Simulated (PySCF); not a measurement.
Molecule: `CC[C@H](C)Cl`, C4H9Cl.

Molfile (atoms numbered from 1):
```
C4H9Cl
     RDKit          3D

 14 13  0  0  0  0  0  0  0  0999 V2000
    1.8451   -0.1043    0.6358 C   0  0  0  0  0  0  0  0  0  0  0  0
    0.6149   -0.4224   -0.1948 C   0  0  0  0  0  0  0  0  0  0  0  0
   -0.6265    0.3694    0.1795 C   0  0  2  0  0  0  0  0  0  0  0  0
   -1.8558   -0.0304   -0.6070 C   0  0  0  0  0  0  0  0  0  0  0  0
   -0.3272    2.1388   -0.0654 Cl  0  0  0  0  0  0  0  0  0  0  0  0
    2.7010   -0.7230    0.3283 H   0  0  0  0  0  0  0  0  0  0  0  0
    1.6642   -0.2916    1.7064 H   0  0  0  0  0  0  0  0  0  0  0  0
    2.1282    0.9523    0.5238 H   0  0  0  0  0  0  0  0  0  0  0  0
    0.3552   -1.4909   -0.0885 H   0  0  0  0  0  0  0  0  0  0  0  0
    0.8211   -0.2595   -1.2665 H   0  0  0  0  0  0  0  0  0  0  0  0
   -0.8181    0.2714    1.2598 H   0  0  0  0  0  0  0  0  0  0  0  0
   -2.0807   -1.0951   -0.4349 H   0  0  0  0  0  0  0  0  0  0  0  0
   -1.6923    0.1196   -1.6847 H   0  0  0  0  0  0  0  0  0  0  0  0
   -2.7300    0.5627   -0.3052 H   0  0  0  0  0  0  0  0  0  0  0  0
  1  2  1  0
  2  3  1  0
  3  4  1  0
  3  5  1  0
  1  6  1  0
  1  7  1  0
  1  8  1  0
  2  9  1  0
  2 10  1  0
  3 11  1  1
  4 12  1  0
  4 13  1  0
  4 14  1  0
M  END
```

Geometry PBE0-D3(BJ)/def2-SVP throughout; GIAO in PySCF 2.14, gas phase, one conformer, non-relativistic; equivalent atoms averaged; functional PBE0.

For orientation, cc-pVDZ gives these shifts δ (against TMS, HCl at the same level): C2 36.3, C4 27.5, C1 14.3, Cl5 138.1, H11 3.53, H12/H13/H14 1.33, H9 1.50, H10 1.34, H6/H7/H8 1.03 ppm.

A run gave: C2 38.2, C4 28.9, C1 14.3, Cl5 163.4, H11 3.76, H12/H13/H14 1.40, H9 1.63, H10 1.40, H6/H7/H8 1.10 ppm (shifts δ (against TMS, HCl at the same level)).

Which basis set was used in that run?
A. pcSseg-0
B. pcSseg-2
C. cc-pVTZ
D. pcSseg-1
E. aug-cc-pVDZ

Answers

B. Cl5 tells them apart best: pcSseg-2 gives 163.4, pcSseg-0 gives 134.0, pcSseg-1 gives 158.6, cc-pVTZ gives 151.1, aug-cc-pVDZ gives 152.0 ppm.

Wall times with 14 atoms in the input: PBE0/pcSseg-0 NMR shielding, 5.6 s; PBE0/pcSseg-1 NMR shielding, 11 s; PBE0/cc-pVDZ NMR shielding, 11 s; PBE0/aug-cc-pVDZ NMR shielding, 24 s; PBE0/cc-pVTZ NMR shielding, 39 s; PBE0/pcSseg-2 NMR shielding, 50 s. They ran on one thread (processor not recorded). The times give a sense of scale, and aren't a controlled comparison.
